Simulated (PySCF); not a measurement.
J couplings in C$_{4}$H$_{5}$N

Molfile (atoms numbered from 1):
```
C4H5N
     RDKit          3D

 10 10  0  0  0  0  0  0  0  0999 V2000
    2.6874   -0.6944   -0.1700 N   0  0  0  0  0  0  0  0  0  0  0  0
    1.6173   -0.4642    0.1657 C   0  0  0  0  0  0  0  0  0  0  0  0
    0.2877   -0.1771    0.5733 C   0  0  0  0  0  0  0  0  0  0  0  0
   -0.4604    0.9296   -0.1299 C   0  0  0  0  0  0  0  0  0  0  0  0
   -0.8427   -0.4893   -0.3776 C   0  0  0  0  0  0  0  0  0  0  0  0
    0.1201   -0.3165    1.6351 H   0  0  0  0  0  0  0  0  0  0  0  0
    0.0571    1.4658   -0.9112 H   0  0  0  0  0  0  0  0  0  0  0  0
   -1.1100    1.5471    0.4714 H   0  0  0  0  0  0  0  0  0  0  0  0
   -0.5877   -0.9312   -1.3292 H   0  0  0  0  0  0  0  0  0  0  0  0
   -1.7599   -0.8651    0.0500 H   0  0  0  0  0  0  0  0  0  0  0  0
  1  2  3  0
  2  3  1  0
  3  4  1  0
  4  5  1  0
  5  3  1  0
  3  6  1  0
  4  7  1  0
  4  8  1  0
  5  9  1  0
  5 10  1  0
M  END
```

Method: B3LYP/pcJ-1 (spin–dipole term only in couplings to heteroatoms)//GFN2-xTB, PySCF 2.14; isolated molecule, single conformer, non-relativistic. Couplings are averaged over pairs made equivalent by symmetry, fast rotation or ring inversion, so a value needn't be that of the named pair in this geometry, while other rotamers aren't included; one pair stands for each set, and the list holds those of at least 0.8 Hz over up to four bonds.

Isotopes: $^{13}$C, $^{1}$H, $^{15}$N.

| pair | bonds | J (Hz) |
| --- | --- | --- |
| N1, C2 | 1 | -22.2 |
| C2, C3 | 1 | ? |
| C3, C4 | 1 | 14.2 |
| C3, H6 | 1 | 177.5 |
| C4, C5 | 1 | 17.0 |
| C4, H7 | 1 | 172.9 |
| C4, H8 | 1 | 170.7 |
| N1, C3 | 2 | ? |
| C2, C4 | 2 | ? |
| C2, H6 | 2 | ? |
| C3, H7 | 2 | -2.5 |
| C3, H8 | 2 | -1.5 |
| C4, H6 | 2 | -1.9 |
| C4, H9 | 2 | -1.8 |
| C4, H10 | 2 | -1.9 |
| H7, H8 | 2 | -6.5 |
| N1, H6 | 3 | -1.3 |
| C2, H7 | 3 | ? |
| C2, H8 | 3 | 3.9 |
| H6, H7 | 3 | ? |
| H6, H8 | 3 | ? |
| H7, H9 | 3 | ? |
| H7, H10 | 3 | 7.5 |
| H8, H10 | 3 | 10.2 |

Problem. Estimate the withheld couplings, with signs.

Solution. 
- $^{1}J$(C2,C3) = 91.0 Hz (bond length 1.420 Å)
- $^{2}J$(N1,C3) = 2.9 Hz (angle at C2 180°)
- $^{2}J$(C2,C4) = -2.3 Hz (angle at C3 119°)
- $^{2}J$(C2,H6) = -2.6 Hz (angle at C3 114°)
- $^{3}J$(C2,H7) = 6.9 Hz (dihedral angle 1°)
- $^{3}J$(H6,H7) = 5.7 Hz (dihedral angle 143°)
- $^{3}J$(H6,H8) = 9.6 Hz (dihedral angle 2°)
- $^{3}J$(H7,H9) = 10.9 Hz (dihedral angle 0°)

Cost: the B3LYP/pcJ-1 indirect spin-spin coupling run behind this (10 atoms in its input) took 11 s (wall time) on one thread (processor not recorded).
